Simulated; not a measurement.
A nudged elastic band was laid between two geometries of CH$_{8}$AlN (11 atoms, charge 0, multiplicity 1).

Level of theory: RKS B3LYP-D4/6-31G* in the program.

| Property | Result |
| --- | --- |
| movable images | 5 |
| climbing image | yes |
| spring | 5.0 eV/Å² |
| optimiser | quadratic models (default) |
| start path | through a guess of the saddle point |
| force threshold | 0.05 eV/Å |
| iteration limit | 60 |
| end points | relaxed |

Image 0:

```xyz
11
Properties=species:S:1:pos:R:3
Al 0.083 -0.192 0.047
H 0.396 0.850 1.228
H 1.319 -0.664 -0.861
H -1.360 -0.108 -0.652
N -0.187 -1.908 1.176
H -0.497 -2.654 0.551
C 1.019 -2.339 1.928
H 1.822 -2.525 1.212
H 1.325 -1.522 2.584
H 0.836 -3.241 2.522
H -0.961 -1.740 1.820
```

Image 6:

```xyz
11
Properties=species:S:1:pos:R:3
Al 0.278 -0.789 -0.658
H -1.117 -0.023 3.228
H 1.703 -0.147 -0.922
H -1.035 -0.496 -1.498
N 0.129 -1.936 0.700
H -0.770 -2.368 0.887
C 1.158 -2.400 1.623
H 1.312 -3.487 1.560
H 2.111 -1.918 1.383
H 0.917 -2.154 2.668
H -0.891 -0.325 2.586
```

Question: What changes between the two ends?

Answer: Bonds broken: Al1–H2, N5–H11. Bonds formed: H2–H11. CH8AlN becomes CH6AlN + H2.

Question: What energy profile does the band end with?

Answer: The forces met the threshold. The highest image is number 3 of 0 to 6, 1.57 eV above the first end and 0.96 eV above the last; the last end lies 0.61 eV above the first. Neighbouring images differ by up to 1.4 eV, so the band resolves the path poorly. A vibrational analysis at the climbing image gives one clearly imaginary mode, 1271i cm⁻¹: a first-order saddle point. The orbitals stay closed-shell, which can raise the energy where a bond breaks towards radicals; this wasn't checked here.

```
image  path coordinate (Å)  energy (eV)  Al1–H2 (Å)  N5–H11 (Å)  H2–H11 (Å)
    0                 0.00         0.00        1.61        1.02        2.98
    1                 1.01         0.02        1.61        1.02        2.75
    2                 2.01         0.15        1.62        1.02        2.18
    3                 3.02         1.57        1.85        1.45        0.98
    4                 4.19         0.72        2.80        2.48        0.75
    5                 5.37         0.62        3.70        2.81        0.74
    6                 6.54         0.61        4.20        2.68        0.74
```

Question: What is the geometry of the highest image?

Answer: 
```xyz
11
Properties=species:S:1:pos:R:3:forces:R:3
Al 0.043 -0.494 -0.121 0.00 -0.01 -0.03
H -0.493 0.372 1.422 -0.01 0.03 0.01
H 1.514 0.005 -0.439 0.00 0.00 0.00
H -1.192 -0.419 -1.113 0.00 0.00 0.00
N -0.071 -1.905 1.168 0.01 0.00 0.01
H -0.865 -2.539 1.123 0.00 0.00 -0.01
C 1.084 -2.508 1.834 0.00 0.00 0.00
H 1.563 -3.287 1.224 0.00 0.00 0.00
H 1.835 -1.733 2.023 0.00 0.00 0.00
H 0.809 -2.949 2.800 0.00 0.00 0.00
H -0.431 -0.585 1.636 0.00 -0.02 0.01
```

Time of the run: 5 min on 1 thread of Arm Neoverse V1 (shared host), peak memory 0.12 GiB.
